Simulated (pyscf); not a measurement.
**Routes from HO–SiH₂–PH₂ (SMILES O[SiH2]P)**

Candidate steps break at most two bonds and form at most two. Each was searched with GFN2-xTB (tblite) first. PySCF, gas phase, ωB97X-D3(BJ)/def2-SVP geometries. Correlated levels are frozen-core, on RHF or UHF. ΔMP2 is the change of the MP2 total energy from the triple- to the quadruple-zeta basis. Energies: CCSD(T)/def2-TZVPP + ΔMP2(QZVPP), kJ/mol, from the reactant's lowest minimum found, singlet surface; ΔG‡ with ideal gas, 1 atm, RRHO with modes under 100 cm⁻¹ raised to 100, one conformer, R ln 2 for chiral ones without a mode under 150 cm⁻¹.

```tsv
products	type	ΔE‡	ΔE	ΔG‡ 298 K	ΔG‡ 900 K	ν‡ (cm⁻¹)
H₂Si=PH + H₂O	elimination	210.6	+220.7	–	–	1058i
:HSi–PH₂ [singlet] + H₂O	1,1-elimination	332.5	+279.3	322.6	323.1	1591i
HO–PH₂ + SiH₂ [singlet]	1,1-elimination	338.5	+358.8	–	–	475i
H₃Si–O–PH₂	concerted two-bond exchange	453.1	+31.1	437.2	443.3	1364i
```

A dash marks a saddle under its separated products, where this table gives no free-energy barrier. Row 1: On the product side the descent ends in an adduct with a O–Si contact, 45.2 kJ/mol under the separated species and 15.1 kJ/mol under the saddle at ωB97X-D3(BJ)/def2-TZVP. Row 2: On the product side the descent ends in an adduct with a O–Si contact, 67.3 kJ/mol under the separated species and 107.9 kJ/mol under the saddle at ωB97X-D3(BJ)/def2-TZVP. Row 3: On the product side the descent ends in an adduct with a O–Si contact, 83.2 kJ/mol under the separated species and 45.6 kJ/mol under the saddle at ωB97X-D3(BJ)/def2-TZVP. Row 4: On the product side the descent ends in a point that may be a rotor saddle (no frequency run), 4.7 kJ/mol over the lowest minimum found and 453.7 kJ/mol under the saddle at ωB97X-D3(BJ)/def2-TZVP. 

Plain bond fissions and candidates not yet searched are not listed, and one of them may be faster. Each barrier is that of the saddle found; lower ones may exist. A restricted solution here is unstable towards spin polarisation, so biradical character is likely and single-reference numbers are less safe. The CCSD(T) − MP2 part came from the unnamed code, without density fitting, on the same reference.
